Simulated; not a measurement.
Input (RI-MP2/cc-pVQZ):
A basis named .json is the Basis Set Exchange file of that set.

Input:
```yaml
crystal:
  periodic: [false, false, false]
  atoms:
    - {symbol: C, position_ang: [0.00000000, 0.00000000, 0.00000000]}
    - {symbol: H, position_ang: [-0.91735784, -0.13145752, -0.63016769]}
    - {symbol: H, position_ang: [0.19015165, 1.06908770, -0.27718520]}
    - {symbol: H, position_ang: [-0.34859334, -0.62708691, 0.86091956]}
    - {symbol: H, position_ang: [1.07579953, -0.31054327, 0.04643333]}
basis:
  gaussian:
    orbitals: cc-pVQZ
    fitting: {mean_field: def2-universal-jkfit, correlation: cc-pVQZ-RIFIT.json}
total_charge: 1
magnetization: {spin_polarized: true, initial_magnetization: 1}
correlation: {method: mp2, electrons: outside_noble_gas}
```

End of the output:

```
integrals: 0.07 GiB planned
147 factors; integrals over basis functions are off by at most 4.3e0 eV
352 factors; integrals over basis functions are off by at most 4.8e-1 eV
mean field: 0.29 GiB planned
mean field evaluation 1: about -1080.7751 eV, gradient 1.9e1 eV
mean field evaluation 2: about -1082.2180 eV, gradient 5.6e0 eV
mean field evaluation 4: about -1082.3774 eV, gradient 3.7e-1 eV
mean field evaluation 8: about -1082.3802 eV, gradient 2.0e-6 eV
mean field -1082.38022277 eV, -39.7767395232 hartree, gradient 2.0e-6 eV, S^2 0.758695; 0 other end points of the search recorded, 0 dependent functions left out
1 core orbitals not correlated
reference -1082.38022277 eV, -39.7767395232 hartree; 4, 3 occupied and 170, 171 virtual orbitals, 352 factors
second order -4.75410763 eV of doubles, -0.00000000 eV of singles
Total energy: -1087.13433040 eV, -39.9514497562 hartree
```
